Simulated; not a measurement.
A nudged elastic band was laid between two geometries of H2 + H4OSi (8 atoms, charge 0, multiplicity 1).

Level of theory: RKS PBE-D4/def2-TZVP.

```
movable images  : 5
climbing image  : yes
spring          : 5.0 eV/Å²
optimiser       : quadratic models (default)
start path      : through a guess of the saddle point
force threshold : 0.05 eV/Å
iteration limit : 60
end points      : relaxed
```

Initial state:

```xyz
8
Properties=species:S:1:pos:R:3
Si -0.630 0.127 -0.954
O 0.551 -0.774 -0.195
H -0.995 -0.451 -2.287
H -1.879 0.217 -0.131
H -0.039 1.483 -1.131
H 1.277 0.367 2.038
H 1.374 0.736 2.688
H 0.341 -1.705 -0.028
```

Final state:

```xyz
8
Properties=species:S:1:pos:R:3
Si -0.952 0.673 -0.278
O 1.722 -0.858 0.190
H -1.116 -0.730 -0.764
H -2.255 1.384 -0.476
H 0.107 1.385 -1.047
H 1.752 -0.774 1.157
H -0.646 0.678 1.184
H 1.388 -1.758 0.035
```

What changes between the two ends?

Bonds broken: Si1–O2, H6–H7. Bonds formed: Si1–H7, O2–H6. H2 + H4OSi becomes H2O + H4Si.

What energy profile does the band end with?

The run converged. The highest image is number 4 of 0 to 6, 46.2 kcal/mol above the first end and 33.1 kcal/mol above the last; the last end lies 13.0 kcal/mol above the first. Neighbouring images differ by up to 1.4 eV, so the band resolves the path poorly. A vibrational analysis at the climbing image gives one clearly imaginary mode, 1142i cm⁻¹: a first-order saddle point. The orbitals stay closed-shell, which can raise the energy where a bond breaks towards radicals; this wasn't checked here.

```tsv
image	path coordinate (Å)	energy (kcal/mol)	Si1–O2 (Å)	H6–H7 (Å)	Si1–H7 (Å)
0	0.00	0.0	1.67	0.75	4.20
1	0.81	0.1	1.67	0.75	3.73
2	1.61	1.3	1.67	0.75	2.98
3	2.42	13.7	1.71	0.77	2.28
4	3.22	46.2	1.93	1.14	1.75
5	4.53	16.9	2.95	1.73	1.50
6	5.83	13.0	3.12	2.80	1.49
```

What is the geometry of the highest image?


```xyz
8
Properties=species:S:1:pos:R:3
Si -0.414 0.380 -0.352
O 1.009 -0.841 0.114
H -0.722 -0.533 -1.520
H -1.778 0.563 0.247
H 0.136 1.627 -0.952
H 0.820 -0.177 1.027
H 0.204 0.761 1.237
H 0.745 -1.779 0.198
```

Time of the run: 100 s on 2 threads of Intel(R) Xeon(R) 6975P-C (Granite Rapids), on a shared host, peak memory 0.16 GiB.
